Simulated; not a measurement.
A run for the program: R-PBE/def2-TZVPPD on H2S (SMILES S) with ghost functions, monomers drawn apart or pushed together. Files ending in .json are basis or fitting sets from the Basis Set Exchange.

Input:
```yaml
crystal:
  periodic: [false, false, false]
  atoms:
    - {symbol: S, position_ang: [0.14783482, 0.12317471, -0.19878010]}
    - {symbol: H, position_ang: [0.90338942, 0.48977931, 0.84802223]}
    - {symbol: H, position_ang: [-0.29284410, -0.97515933, 0.43460213]}
basis:
  gaussian:
    orbitals: def2-TZVPPD.json
    ghost_atoms:
      - {symbol: C, position_ang: [-0.88101590, -0.23103521, 4.93541271]}
      - {symbol: C, position_ang: [0.64462623, -0.19607687, 4.94289998]}
      - {symbol: H, position_ang: [-1.28018873, 0.04768610, 3.95853946]}
      - {symbol: H, position_ang: [-1.29532398, 0.46258164, 5.66947823]}
      - {symbol: H, position_ang: [-1.25569650, -1.22785974, 5.17658696]}
      - {symbol: H, position_ang: [1.06479184, -0.90234738, 4.22342688]}
      - {symbol: H, position_ang: [1.04454736, -0.45649077, 5.92469938]}
      - {symbol: H, position_ang: [1.01986186, 0.79835975, 4.69083779]}
hamiltonian:
  xc: {name: PBE}
scf: {lower_state_search: off}
```

Output:

```
WARN dft: RAYON_NUM_THREADS=1 ignored (pool sized by the plan → 1); use --threads N
Functional definition: PBE
these checks for a lower state are left out or cut short: stability, starts, cluster_reference, orbital_swaps, neighbouring_geometries, increment
integrals: 0.15 GiB planned
1060 factors; their error is unknown
mean field: 1.14 GiB planned
mean field evaluation 1: about -10862.7930 eV, gradient 1.6e1 eV
mean field evaluation 2: about -10862.7207 eV, gradient 1.9e1 eV
mean field evaluation 4: about -10863.5921 eV, gradient 9.5e-1 eV
mean field evaluation 8: about -10863.5821 eV, gradient 2.1e-3 eV
mean field -10863.58209285 eV, -399.2292783118 hartree, gradient 3.3e-6 eV, S^2 0.000000; 0 other end points of the search recorded, 0 dependent functions left out
reference -10863.58214445 eV, -399.2292802080 hartree; 9, 9 occupied and 252, 252 virtual orbitals, 1060 factors
Total energy: -10863.58214445 eV, -399.2292802080 hartree
Checks for a lower state left out: stability, starts, cluster_reference, orbital_swaps, neighbouring_geometries, increment
```

The run converged.

Cost: roughly 1.8 core-seconds.
